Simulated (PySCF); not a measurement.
# Cost of excited-state runs on `CC[C@H](N)CN`, C₄H₁₂N₂

Geometry:
```csv
atom,x (Å),y (Å),z (Å)
C1,-2.275,0.177,0.191
C2,-0.988,-0.449,-0.321
C3,0.246,-0.133,0.533
N4,0.496,1.289,0.735
C5,1.506,-0.761,-0.063
N6,1.903,-0.056,-1.270
H7,-2.207,1.276,0.213
H8,-2.509,-0.160,1.215
H9,-3.133,-0.083,-0.447
H10,-0.776,-0.113,-1.351
H11,-1.107,-1.545,-0.375
H12,0.100,-0.580,1.533
H13,0.414,1.771,-0.160
H14,-0.210,1.698,1.342
H15,2.290,-0.773,0.721
H16,1.292,-1.812,-0.321
H17,2.357,0.817,-1.007
H18,2.594,-0.590,-1.788
```

PySCF with density fitting, on 1 thread of an Arm Neoverse V1, shared host. Command: `OMP_NUM_THREADS=1 python excited_run.py task.json out`

Q: How long does each of these runs take, and how much memory?
- first hyperpolarisability, CAM-B3LYP/def2-TZVPD; writes grids
- excited states, CAM-B3LYP/def2-TZVPD; Tamm-Dancoff; spin-orbit couplings; 6 states; 5 triplets; quadratic response for 4 states; IEF-PCM acetonitrile
- excited states, CAM-B3LYP/def2-TZVPD; Tamm-Dancoff; spin-orbit couplings; 6 states; 5 triplets; quadratic response for 4 states; writes grids
- excited states, CAM-B3LYP/def2-TZVPD; two-photon moments; 8 states; quadratic response for 6 states; 0 triplets

A: 
| run | level | basis functions | wall time | peak memory (GiB) |
| --- | --- | --- | --- | --- |
| first hyperpolarisability | CAM-B3LYP/def2-TZVPD | 330 | 78 s | 1.3 |
| excited states | CAM-B3LYP/def2-TZVPD | 330 | 81 s | 1.4 |
| excited states | CAM-B3LYP/def2-TZVPD | 330 | 82 s | 1.3 |
| excited states | CAM-B3LYP/def2-TZVPD | 330 | 97 s | 1.3 |

Times from a shared host are rough.
